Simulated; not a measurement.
Graphite was calculated with PBE (plane waves, PAW).

Numerical settings: plane-wave cutoff 520 eV, 18×18×6 k mesh (along the axes of the cell as run), Fermi–Dirac smearing 0.1 eV, perturbation theory, scalar-relativistic PAW data made under PBE.

Computed at the level's own relaxed cell.

Harmonic phonon frequencies (cm⁻¹; i marks an imaginary mode):

```json
[
 {"q point": "Γ", "frequencies": "0 0 0 6 6 23 872 872 1536 1536 1536 1536"},
 {"q point": "M", "frequencies": "469 469 623 623 630 631 1329 1329 1339 1340 1388 1388"},
 {"q point": "K", "frequencies": "531 531 531 531 992 992 1214 1214 1214 1214 1263 1263"},
 {"q point": "A", "frequencies": "5 5 5 5 16 16 872 872 1536 1536 1536 1536"}
]
```

No imaginary mode appears at these points.

Note: the cell comes from a level without a dispersion term, which matters for the spacing of layers, chains or molecules.
